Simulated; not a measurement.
**Rock-salt NaBr: smallest direct gap on the k points sampled by level of theory**

No measured value is used here.

```json
[
 {"level (code)": "LDA+SOC", "value (eV)": "3.61"},
 {"level (code)": "BLYP", "value (eV)": "4.20"},
 {"level (code)": "PBEsol+SOC", "value (eV)": "3.83"},
 {"level (code)": "RPBE", "value (eV)": "4.45"},
 {"level (code)": "r²SCAN+SOC", "value (eV)": "4.78"},
 {"level (code)": "B3LYP (VWN-RPA form)", "value (eV)": "5.70"},
 {"level (code)": "HSE06+SOC", "value (eV)": "5.19"},
 {"level (code)": "PBE0", "value (eV)": "6.06"},
 {"level (code)": "r²SCAN0", "value (eV)": "6.51"},
 {"level (code)": "Hartree–Fock", "value (eV)": "12.13"},
 {"level (code)": "G0W0@HSE06", "value (eV)": "7.36 ± 0.009"},
 {"level (code)": "G0W0@PBE", "value (eV)": "6.76 ± 0.008"}
]
```

Computed values are for a static lattice. Spin–orbit coupling is included only where a level's name says +SOC; with heavier elements it mostly lowers gaps and can invert bands.  A ± on a computed value is a rough bar: the spread of its extrapolation, a floor set from checks against published values, or a statistical error. G0W0@HSE06: GW on a hybrid start was not checked against another program. Values are at the measured cell. Cutoffs and k meshes differ between the levels. The program's density-functional and Hartree–Fock values are scalar-relativistic unless marked +SOC, with PAW data made under PBE.

The program is a code for electronic structure.
